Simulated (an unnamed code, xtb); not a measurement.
C4H9Cl: 4 structures ranked

4 gas-phase structures of C4H9Cl, found in a search over its isomers (lower ones may exist). Each was relaxed with GFN2-xTB; where two conformers were screened, the lower at r2SCAN-D4/def2-SVP is listed:

A. `CC(C)CCl`, a singlet
B. `CC(C)(C)Cl`, a singlet
C. `CC[C@H](C)Cl`, a singlet
D. `CCCCCl`, a singlet

Question: Estimate their order in r2SCAN-D4/def2-SVP energy at these geometries, lowest first.

Answer: Calculated order at r2SCAN-D4/def2-SVP: B (0.0), C (2.8), A (4.7), D (6.3) kcal/mol.

Energies above the lowest of each column, in kcal/mol; the last columns are at B3LYP-D3(BJ)/def2-SVP geometries (a dash: not run or not comparable):

```json
{"structure": "B", "GFN2-xTB": "0.0", "HF/STO-3G": "0.0", "r2SCAN-D4/def2-SVP": "0.0", "B3LYP-D3(BJ)/def2-SVP": "0.0", "CCSD(T)/def2-SVP + ΔMP2/def2-TZVPP": "0.0"}
{"structure": "C", "GFN2-xTB": "3.9", "HF/STO-3G": "1.3", "r2SCAN-D4/def2-SVP": "2.8", "B3LYP-D3(BJ)/def2-SVP": "2.0", "CCSD(T)/def2-SVP + ΔMP2/def2-TZVPP": "3.1"}
{"structure": "A", "GFN2-xTB": "5.5", "HF/STO-3G": "2.9", "r2SCAN-D4/def2-SVP": "4.7", "B3LYP-D3(BJ)/def2-SVP": "3.7", "CCSD(T)/def2-SVP + ΔMP2/def2-TZVPP": "4.5"}
{"structure": "D", "GFN2-xTB": "6.9", "HF/STO-3G": "2.7", "r2SCAN-D4/def2-SVP": "6.3", "B3LYP-D3(BJ)/def2-SVP": "5.0", "CCSD(T)/def2-SVP + ΔMP2/def2-TZVPP": "–"}
```

Every level run on B puts it lowest or level with the lowest. Flexible structures stand in one conformer each, not always the lowest. Frequencies (B3LYP-D3(BJ)/def2-SVP) were run for A, B, C alone. ΔMP2 is the change of the MP2 energy from the smaller to the larger basis.

Over these structures GFN2-xTB departs from r2SCAN-D4/def2-SVP by 0.3 kcal/mol on average once a common shift is removed. The r2SCAN-D4/def2-SVP energy: about 2.4 s on a shared host (unnamed code).

Hardware for the timed runs behind this: 2 threads of Arm Neoverse V2. The machines were shared with other jobs. The unnamed code was a development build.
